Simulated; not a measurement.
# Bi2Te2Se (R-3m, No. 166; structure not from a measured cell)

Computed with G0W0@PBEsol (hard PAW, contour deformation, complete-basis limit).

Numerical settings: largest k mesh 6×6×6 (not extrapolated in the mesh).

Cell (fixed, not relaxed at this level and not confirmed as the measured one):

```yaml
crystal:
  lattice:
    - [2.16097, 1.24764, 10.58557]
    - [-2.16097, 1.24764, 10.58557]
    - [0.00000, -2.49527, 10.58557]
  atoms:
    - { symbol: Bi, position: [0.60828, 0.60828, 0.60828] }
    - { symbol: Bi, position: [0.39172, 0.39172, 0.39172] }
    - { symbol: Te, position: [0.21960, 0.21960, 0.21960] }
    - { symbol: Te, position: [0.78040, 0.78040, 0.78040] }
    - { symbol: Se, position: [0.00000, 0.00000, 0.00000] }
```

| Property | Value |
|---|---|
| band gap | 0.89 eV |

Note: a quasiparticle level at a band edge is in doubt; the gap holds a correction of +0.18 eV to the complete basis.

Spin–orbit coupling is not included; with these elements it can move the gap by several tenths of an eV or more.

Computed values are for the static lattice.

The program is a code for electronic structure.
